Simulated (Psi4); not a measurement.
# [SiH3]+ (SMILES [SiH3+]) at CAM-B3LYP/cc-pVDZ (sweep point 1)

Aim: the vertical ionisation energy of [SiH3]+ at CAM-B3LYP/cc-pVDZ (sweep point 1), from 2 runs. 

The results are computed with Psi4 1.11.

### 1 The molecule

[SiH3]+: 4 atoms, total charge +1, spin state singlet. SMILES: `[SiH3+]`. The coordinates come from a PBE0-D4/def2-TZVP relaxation.

Bond lengths: Si1–H2 1.472 Å, Si1–H3 1.472 Å, Si1–H4 1.472 Å. Angles: H2–Si1–H3 120.0°, H2–Si1–H4 120.0°, H3–Si1–H4 120.0°.

### 2 A single-point energy at CAM-B3LYP/cc-pVDZ (sweep point 1)

Contents of input.dat:

```
memory 1.6 GB

molecule {
  1 1
  Si     0.00000000     0.00000000     0.00000000
  H      1.29805288     1.27632102     2.10326518
  H     -0.22374357    -2.77260617    -0.01870829
  H     -1.07430930     1.49609617    -2.08455689
  units bohr
  symmetry c1
}

set {
  basis cc-pVDZ
  reference rks
  puream true
  scf_type pk
  dft_radial_points 99
  dft_spherical_points 590
}

E, wfn = energy('cam-b3lyp', return_wfn=True)
print_variables()
```

The run is started by

```bash
psi4 -i input.dat -o output.dat -n 1
```

output.dat:

```text
Psi4 1.11 release

   => Loading Basis Set <=

    Name: CC-PVDZ
    Role: ORBITAL
    Keyword: BASIS

         ---------------------------------------------------------
                                   SCF
                              RKS Reference
                        1 Threads,   1525 MiB Core
         ---------------------------------------------------------

  ==> Geometry <==

    Molecular point group: c1
    Full point group: C1

    Geometry (in Bohr), charge = 1, multiplicity = 1:

       Center              X                  Y                   Z               Mass
    ------------   -----------------  -----------------  -----------------  -----------------
         SI          -0.000000000325     0.000006143752    -0.000000000000    27.976926534650
         H            1.298052879675     1.276327163752     2.103265180000     1.007825032230
         H           -0.223743570325    -2.772600026248    -0.018708290000     1.007825032230
         H           -1.074309300325     1.496102313752    -2.084556890000     1.007825032230

  Running in c1 symmetry.

  Rotational constants: A =      5.14663  B =      5.14616  C =      2.57320 [cm^-1]
  Rotational constants: A = 154292.22891  B = 154278.01577  C =  77142.56101 [MHz]
  Nuclear repulsion =   15.721450090916820

  Charge       = 1
  Multiplicity = 1
  Electrons    = 16
  Nalpha       = 8
  Nbeta        = 8

  ==> Algorithm <==

  SCF Algorithm Type is PK.
  DIIS enabled.
  MOM disabled.
  Fractional occupation disabled.
  Guess Type is SAD.
  Energy threshold   = 1.00e-06
  Density threshold  = 1.00e-06
  Integral threshold = 1.00e-12

  ==> Primary Basis <==

  Basis Set: CC-PVDZ
    Blend: CC-PVDZ
    Number of shells: 17
    Number of basis functions: 33
    Number of Cartesian functions: 34
    Spherical Harmonics?: true
    Max angular momentum: 2

  ==> DFT Potential <==

   => LibXC <=

    Version 7.1.2

   => Composite Functional: CAM-B3LYP <=

    CAM-B3LYP Hyb-GGA Exchange-Correlation Functional

    Deriv               =              1
    GGA                 =           TRUE
    Meta                =          FALSE

    Exchange Hybrid     =           TRUE
    MP2 Hybrid          =          FALSE

   => Exchange Functionals <=

    0.3500         Becke 88 [omega = 0.3300]
    0.4600   Short-range recipe for B88 functional - erf [omega = 0.3300]

   => Exact (HF) Exchange <=

    0.4600            HF,LR [omega = 0.3300]
    0.1900               HF

   => Correlation Functionals <=

    0.1900   Vosko, Wilk & Nusair (VWN5)
    0.8100   Lee, Yang & Parr

   => LibXC Density Thresholds  <==

    XC_HYB_GGA_XC_CAM_B3LYP:  1.00E-14

   => Molecular Quadrature <=

    Radial Scheme          =       TREUTLER
    Pruning Scheme         =           NONE
    Nuclear Scheme         =       TREUTLER

    Blocking Scheme        =         OCTREE
    BS radius alpha        =              1
    Pruning alpha          =              1
    Radial Points          =             99
    Spherical Points       =            590
    Total Points           =         223884
    Total Blocks           =           1675
    Max Points             =            256
    Max Functions          =             33
    Weights Tolerance      =       1.00E-15

  ==> Integral Setup <==

  Using in-core PK algorithm.
   Calculation information:
      Number of atoms:                   4
      Number of AO shells:              17
      Number of primitives:             65
      Number of atomic orbitals:        34
      Number of basis functions:        33

      Integral cutoff                 1.00e-12
      Number of threads:                 1

  Performing in-core PK
  Using 472923 doubles for integral storage.
  We computed 11781 shell quartets total.
  Whereas there are 11781 unique shell quartets.

  Computing range-separated integrals for PK
  We computed 11781 wK shell quartets total.
  Whereas there are 11781 wK unique shell quartets.

  ==> DiskJK: Disk-Based J/K Matrices <==

    J tasked:                  Yes
    K tasked:                  Yes
    wK tasked:                 Yes
    Omega:               3.300E-01
    Memory [MiB]:              927
    Schwarz Cutoff:          1E-12

  Cached 100.0% of DFT collocation blocks in 0.212 [GiB].

  Minimum eigenvalue in the overlap matrix is 2.4927941211E-02.
  Reciprocal condition number of the overlap matrix is 7.0583229413E-03.
    Using symmetric orthogonalization.

  ==> Pre-Iterations <==

  SCF Guess: Superposition of Atomic Densities via on-the-fly atomic UHF (no occupation information).

   -------------------------
    Irrep   Nso     Nmo
   -------------------------
     A         33      33
   -------------------------
    Total      33      33
   -------------------------

  ==> Iterations <==

                        Total Energy        Delta E     RMS |[F,P]|

   @RKS iter SAD:  -290.80492218543748   -2.90805e+02   0.00000e+00
   @RKS iter   1:  -290.91766173479346   -1.12740e-01   2.56325e-03 DIIS/ADIIS
   @RKS iter   2:  -290.92413797684486   -6.47624e-03   6.30053e-04 DIIS/ADIIS
   @RKS iter   3:  -290.92448384686026   -3.45870e-04   1.24451e-04 DIIS/ADIIS
   @RKS iter   4:  -290.92449822225302   -1.43754e-05   1.73380e-05 DIIS
   @RKS iter   5:  -290.92449882662186   -6.04369e-07   1.70134e-06 DIIS
   @RKS iter   6:  -290.92449883174044   -5.11858e-09   5.63796e-08 DIIS
  Energy and wave function converged.

  ==> Post-Iterations <==

   Electrons on quadrature grid:
      Ntotal   =   16.0000000321 ; deviation = 3.210e-08

    Orbital Energies [Eh]
    ---------------------

    Doubly Occupied:

       1A    -66.558192     2A     -5.702778     3A     -4.069344
       4A     -4.057257     5A     -4.057256     6A     -0.895774
       7A     -0.702888     8A     -0.702879

    Virtual:

       9A     -0.336407    10A     -0.178395    11A     -0.137221
      12A     -0.137206    13A      0.035596    14A      0.069560
      15A      0.069564    16A      0.114634    17A      0.118558
      18A      0.118561    19A      0.262890    20A      0.262899
      21A      0.286311    22A      0.441458    23A      0.622347
      24A      0.622387    25A      1.018525    26A      1.166218
      27A      1.264299    28A      1.264322    29A      1.402414
      30A      1.402459    31A      1.592157    32A      1.849646
      33A      1.849654

    Final Occupation by Irrep:
              A
    DOCC [     8 ]
    NA   [     8 ]
    NB   [     8 ]

  @RKS Final Energy:  -290.92449883174044

   => Energetics <=

    Nuclear Repulsion Energy =             15.7214500909168198
    One-Electron Energy =                -428.4653634649719152
    Two-Electron Energy =                 138.2362425885459913
    DFT Exchange-Correlation Energy =     -16.4168280462313234
    Empirical Dispersion Energy =           0.0000000000000000
    VV10 Nonlocal Energy =                  0.0000000000000000
    Total Energy =                       -290.9244988317403795

Computation Completed

Properties will be evaluated at   0.000000,   0.000000,   0.000000 [a0]

Properties computed using the SCF density matrix

 Multipole Moments:

 ------------------------------------------------------------------------------------
     Multipole            Electronic (a.u.)      Nuclear  (a.u.)        Total (a.u.)
 ------------------------------------------------------------------------------------

 L = 1.  Multiply by 2.5417464519 to convert [e a0] to [Debye]
 Dipole X            :         -0.0000022            0.0000000           -0.0000022
 Dipole Y            :          0.0001210           -0.0000845            0.0000364
 Dipole Z            :         -0.0000052            0.0000000           -0.0000052
 Magnitude           :                                                    0.0000369

 ------------------------------------------------------------------------------------

	total time  =          5 seconds =       0.08 minutes

  Variable Map:
  ----------------------------------------------------------------------------
  "CURRENT ENERGY"              =>    -290.924498831740
  "CURRENT REFERENCE ENERGY"    =>    -290.924498831740
  "DD SOLVATION ENERGY"         =>       0.000000000000
  "DFT FUNCTIONAL TOTAL ENERGY" =>    -290.924498831740
  "DFT TOTAL ENERGY"            =>    -290.924498831740
  "DFT VV10 ENERGY"             =>       0.000000000000
  "DFT XC ENERGY"               =>     -16.416828046231
  "GRID ELECTRONS ALPHA"        =>       8.000000016048
  "GRID ELECTRONS BETA"         =>       8.000000016048
  "GRID ELECTRONS TOTAL"        =>      16.000000032097
  "NUCLEAR REPULSION ENERGY"    =>      15.721450090917
  "ONE-ELECTRON ENERGY"         =>    -428.465363464972
  "PCM POLARIZATION ENERGY"     =>       0.000000000000
  "PE ENERGY"                   =>       0.000000000000
  "SCF ITERATION ENERGY"        =>    -290.924498831740
  "SCF ITERATIONS"              =>       6.000000000000
  "SCF TOTAL ENERGY"            =>    -290.924498831740
  "TWO-ELECTRON ENERGY"         =>     138.236242588546
  "XC GRID RADIAL POINTS"       =>      99.000000000000
  "XC GRID SPHERICAL POINTS"    =>     590.000000000000
  "XC GRID TOTAL POINTS"        =>  223884.000000000000

  Array Variable Map:
  ----------------------------------------------------------------------------
  "CURRENT DIPOLE"              =>      -0.000002232368 ... -0.000005212374 1 by 3
  "SCF DIPOLE"                  =>      -0.000002232368 ... -0.000005212374 1 by 3
  "SCF TOTAL ENERGIES"          =>    -290.804922185437 ... -290.924498831740 1 by 7

    Psi4 run time: 0:00:05.02
```

It took 6.6 s on 1 thread of Intel Xeon Platinum 8259CL at 2.50GHz (Skylake/Cascade Lake), shared host; peak memory 0.52 GiB.

(Continued in part 2 of 2.)
